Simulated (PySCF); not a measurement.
An unknown gives this computed stick spectrum. Computed with TDDFT CAM-B3LYP/def2-SVPD, vertical, gas phase, core orbitals frozen in the response in PySCF 2.14.0, density-fitted response routines. Geometries: GFN2-xTB, one conformer each.

```tsv
state	λ (nm)	f
S1	203.3	0.021
S2	180.5	0.0058
S3	173.2	0.0044
S4	167.5	0.0050
S5	153.2	0.022
S6	150.0	0.0042
S7	146.0	0.021
S8	141.3	0.016
```

Problem. Which structure fits? All have the formula C3H7N.
A. `N(/C)=C/C`
B. `C[C@@H]1CN1`
C. `NC1CC1`

Solution. C. Its S1 lies at 6.10 eV; the nearest of the others has S1 at 6.74 eV. S1 is HOMO→LUMO (83%), HOMO→LUMO+3 (10%). Löwdin shares by element: HOMO nitrogen 48%, carbon 37% (atoms not listed hold the other 15%); LUMO carbon 41%, hydrogen 10% or more (atoms not listed hold the other 49%). At the same level the other candidates give, for their lowest levels:
- `C[C@@H]1CN1`: 184 nm (f 0.008); 169 nm (f 0.020); 163 nm (f 0.016); 157 nm (f 0.013); 144 nm (f 0.046); T1 6.50 eV; HOMO -8.34, LUMO 1.48 eV
- `C/C=N\C`: 248 nm (f 0.002); 187 nm (f 0.018); 164 nm (f 0.003); 160 nm (f 0.011); 156 nm (f 0.007); T1 4.21 eV; HOMO -8.21, LUMO 1.34 eV

Shape of the structure used: `[NH2:1][CH:2]1[CH2:3][CH2:4]1`: H–N1–C2–C3 35°, H–N1–C2–C3 155°.
Triplets come from the Tamm–Dancoff approximation.

Time and hardware: 3 timed runs behind this (TDDFT CAM-B3LYP/def2-SVPD; inputs of 11 atoms) needed 8.8 to 10 s of wall time each, on one thread (processor not recorded).
